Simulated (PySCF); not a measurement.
# CH3S− (SMILES C[S-]): B3LYP/STO-3G

Aim: the vertical ionisation energy of CH3S− at B3LYP/STO-3G, from 2 runs. Input form: a Python script.

The calculation is run with PySCF 2.14.0.

10 further runs of the same task are left out: 1 that didn't finish, 9 set aside as unsound or not needed.

### 1 The system as given

The species is CH3S− (5 atoms), meant as a singlet with charge -1. As SMILES, `C[S-]`. The shape is that of a GFN2-xTB optimisation.

Bond lengths: C1–S2 1.805 Å, C1–H3 1.097 Å, C1–H4 1.096 Å, C1–H5 1.097 Å. Angles: S2–C1–H3 110.5°, S2–C1–H4 110.5°, S2–C1–H5 110.5°, H3–C1–H4 108.4°, H3–C1–H5 108.4°, H4–C1–H5 108.4°.

### 2 The energy at B3LYP/STO-3G

Input file start.xyz:

```xyz
5
CH3S
C     -0.112660     0.025830     0.060890
S      1.442490    -0.332230    -0.782910
H     -0.264190    -0.667200     0.897190
H     -0.956990    -0.075470    -0.630950
H     -0.108640     1.049080     0.455770
```

Input file run.py:

```python
from pyscf import gto, dft

mol = gto.Mole()
mol.atom = 'start.xyz'
mol.charge = -1
mol.max_memory = 1860
mol.verbose = 3
mol.basis = 'sto-3g'
mol.build()

mf = dft.RKS(mol, xc='b3lyp')
mf.conv_tol = 1e-10
mf.grids.level = 5
mf.kernel()
if not mf.converged:
    mf = mf.newton().run(mf.mo_coeff, mf.mo_occ)

etot = mf.e_tot
print('Final energy', etot)
```

Run with:

```
$ OMP_NUM_THREADS=1 python run.py
```

Log:

```text
converged SCF energy = -433.013108559983
Final energy -433.013108559983
```

It took 3.6 s on 1 thread of Intel Xeon Platinum 8259CL at 2.50GHz (Skylake/Cascade Lake), shared host; peak memory 0.19 GiB.

### 3 Doublet neutral CH3S at the same level

Input file job.py:

```python
from pyscf import gto, dft

mol = gto.Mole()
mol.atom = '''
C     -0.212897     0.048812     0.115065
S      2.725911    -0.627824    -1.479485
H     -0.499247    -1.260825     1.695443
H     -1.808449    -0.142618    -1.192323
H     -0.205300     1.982474     0.861280
'''
mol.basis = 'sto-3g'
mol.max_memory = 1860
mol.spin = 1
mol.verbose = 3
mol.unit = 'bohr'
mol.build()

mf = dft.UKS(mol)
mf.xc = 'b3lyp'
mf.grids.level = 5
mf.conv_tol = 1e-10
mf.kernel()
if not mf.converged:
    mf = mf.newton().run(mf.mo_coeff, mf.mo_occ)

e_tot = mf.e_tot
print(f'total energy: {e_tot:.8f} hartree')
```

Run with:

```
$ OMP_NUM_THREADS=1 python job.py
```

Log:

```text
converged SCF energy = -433.167210035132  <S^2> = 0.75087303  2S+1 = 2.0008728
total energy: -433.16721004 hartree
```

It took 5.7 s on 1 thread of Intel Xeon Platinum 8259CL at 2.50GHz (Skylake/Cascade Lake), shared host; peak memory 0.2 GiB.

### 4 What came out

At B3LYP/STO-3G:

| quantity | value |
| --- | --- |
| singlet CH3S−: total energy | -433.01311 Eh |
| singlet CH3S−: HOMO energy | 8.50 eV |
| singlet CH3S−: LUMO energy | 17.94 eV |
| singlet CH3S−: HOMO–LUMO gap (to an unbound level, set by the basis) | 9.43 eV |
| doublet neutral CH3S: total energy | -433.16721 Eh |
| doublet neutral CH3S: dipole moment | 0.66 D |
| doublet neutral CH3S: HOMO energy (highest over α and β) | -2.43 eV |
| doublet neutral CH3S: LUMO energy (lowest over α and β) | 0.00 eV |
| doublet neutral CH3S: ⟨S²⟩ | 0.751 |
| vertical detachment energy (to the doublet neutral) | -4.193 eV |

What this shows: The species is unbound against losing an electron at this level, by 4.19 eV (−405 kJ/mol); missing correlation or diffuse functions can give that sign where the real anion is bound. In a minimal basis such a difference can be off by several eV, whatever the method. Mulliken charges (singlet CH3S−) run from -0.63 on S2 to -0.02 on H4; they depend strongly on the basis. The HOMO (singlet CH3S−) lies at positive energy, 8.50 eV; only total energies tell whether the electron is bound. Mulliken charges (doublet neutral CH3S) run from -0.33 on C1 to +0.09 on S2.
